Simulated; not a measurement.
Input file:

```yaml
crystal:
  periodic: [false, false, false]
  atoms:
    - {symbol: P, position_ang: [0.000000, 0.000000, -1.596600]}
    - {symbol: N, position_ang: [0.000000, 0.000000, -0.006400]}
    - {symbol: Si, position_ang: [0.000000, 0.000000, 1.603000]}
basis:
  gaussian: {orbitals: STO-3G}
magnetization: {spin_polarized: false}
correlation: {method: caspt2, electrons: valence}
```

```sh
$ dft run in.yaml --threads 1 --pin off --events-out ev --progress --plain --max-ram 2393MiB
```

Task: One thing in this input was set wrong on purpose, beside settings that are merely unusual. What is the gravest fault, and what does the program do?

Result: A method name that the input doesn't accept. How the run ends: refused.
```
Error: YAML parse error: error: line 10 column 23: unknown variant `caspt2`, expected one of mp2, rpa, ccsd, ccsd_t, bccd, bccd_t, ccsdt, ccsdt_q, ccsdt_q_b, ccsdtq, fci, sc_nevpt2, fic_nevpt4_sd, fic_mrcisd_q, fic_mrcisd_q_relaxed
  --> <input>:10:23
   |
 8 |   gaussian: {orbitals: STO-3G}
 9 | magnetization: {spin_polarized: false}
10 | correlation: {method: caspt2, electrons: valence}
   |                       ^ unknown variant `caspt2`, expected one of mp2, rpa, ccsd, ccsd_t, bccd, bccd_t, ccsdt, ccsdt_q, ccsdt_q_b, ccsdtq, fci, sc_nevpt2, fic_nevpt4_sd, fic_mrcisd_q, fic_mrcisd_q_relaxed
```

Timing: the CCSD(T)/STO-3G run behind this (3 atoms in its input) lasted 0.03 s of wall time on one thread of Arm Neoverse V1. The host was shared with other jobs. The program was a development build.
